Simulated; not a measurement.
Job for the program: R-wB97X-V/def2-TZVPPD on C2H4 (SMILES C=C) with ghost functions, monomers drawn apart or pushed together. Files ending in .json are basis or fitting sets from the Basis Set Exchange.

Input:
```yaml
crystal:
  periodic: [false, false, false]
  atoms:
    - {symbol: C, position_ang: [0.72255759, 0.10536951, 0.54328835]}
    - {symbol: C, position_ang: [-0.56149168, -0.21801594, 0.49865039]}
    - {symbol: H, position_ang: [1.31211242, 0.21835379, -0.35854265]}
    - {symbol: H, position_ang: [1.23772250, 0.27087242, 1.48170338]}
    - {symbol: H, position_ang: [-1.15372802, -0.33155841, 1.39853380]}
    - {symbol: H, position_ang: [-1.07401047, -0.38261182, -0.44149369]}
basis:
  gaussian:
    orbitals: def2-TZVPPD.json
    ghost_atoms:
      - {symbol: C, position_ang: [-0.33008738, 0.76001272, 6.32614317]}
      - {symbol: C, position_ang: [-0.00738083, -0.52392868, 6.37819661]}
      - {symbol: H, position_ang: [-0.43000590, 1.28621880, 5.38458200]}
      - {symbol: H, position_ang: [-0.50789834, 1.33846498, 7.22471213]}
      - {symbol: H, position_ang: [0.09174687, -1.04749007, 7.32143785]}
      - {symbol: H, position_ang: [0.17087251, -1.10506438, 5.48156631]}
hamiltonian:
  xc: {name: wB97X-V}
scf: {lower_state_search: off}
```

Output:

```
WARN dft: RAYON_NUM_THREADS=2 ignored (pool sized by the plan → 2); use --threads N
Functional definition: wB97X-V
these checks for a lower state are left out or cut short: stability, starts, cluster_reference, orbital_swaps, neighbouring_geometries, increment
integrals: 0.19 GiB planned
1104 factors; their error is unknown
integrals: 0.22 GiB planned
394 factors; integrals over basis functions are off by at most 3.8e-5 eV
mean field: 1.72 GiB planned
mean field evaluation 1: about -2136.3371 eV, gradient 3.1e1 eV
mean field evaluation 2: about -2137.6601 eV, gradient 2.0e1 eV
mean field evaluation 4: about -2138.5535 eV, gradient 9.7e-2 eV
mean field evaluation 8: about -2138.5459 eV, gradient 8.8e-4 eV
mean field -2138.54588260 eV, -78.5901116269 hartree, gradient 9.9e-6 eV, S^2 0.000000; 0 other end points of the search recorded, 0 dependent functions left out
reference -2138.54588101 eV, -78.5901115686 hartree; 8, 8 occupied and 276, 276 virtual orbitals, 1104 factors
Total energy: -2138.54588101 eV, -78.5901115686 hartree
Checks for a lower state left out: stability, starts, cluster_reference, orbital_swaps, neighbouring_geometries, increment
```

The run converged.

Cost: around 7 core-seconds (rough).
